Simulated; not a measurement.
Coupled-cluster diagnostics for the cluster C₆H₁₁.

Geometry of the doublet (PBE0-D4/def2-SVP):

Cartesian coordinates in Å:
```
C -0.8327 0.1251 1.0638
C -0.9238 0.4004 -0.4762
C 0.5021 -0.1608 -0.6362
C 1.4529 0.5093 -1.6024
C -1.4771 -1.1298 1.5070
C 0.7037 0.0387 0.8790
H 1.1874 1.0052 1.0934
H -0.9565 1.4831 -0.6806
H -2.4933 -1.1249 1.9093
H 2.4679 0.0874 -1.5254
H 0.4463 -1.2398 -0.8602
H -1.1866 0.9659 1.6824
H 1.5244 1.5907 -1.3989
H 1.2331 -0.7474 1.4399
H -1.7401 -0.0885 -1.0295
H -1.0272 -2.1013 1.2799
H 1.1196 0.3868 -2.6454
```

Correlated methods freeze 6 core orbitals. Another isomer (doublet) lies 1.12 eV lower at PBE0-D4/def2-TZVP; other spin states weren't run for this one.

(1) Estimate the CCSD(T) correlation energy, the shares of MP2 and (T), T1 and the reference's ⟨S²⟩ for: charge 0, doublet, own geometry in def2-SVP; and the rough time on 4 threads of Arm Neoverse V1 on a shared host.

Answers

(1) 
```csv
state,basis,correlation (eV),MP2 share (%),(T) share (%),T1,⟨S²⟩ (pure),wall time
"charge 0, doublet, own geometry",def2-SVP,-25.222,88.8,3.1,0.009,0.76 (0.75),1.8 min
```
Customary marks for T1 are 0.02 (closed shells), 0.045 (open shells) and about 0.05 (3d metals). T1 stays under 0.02 throughout.
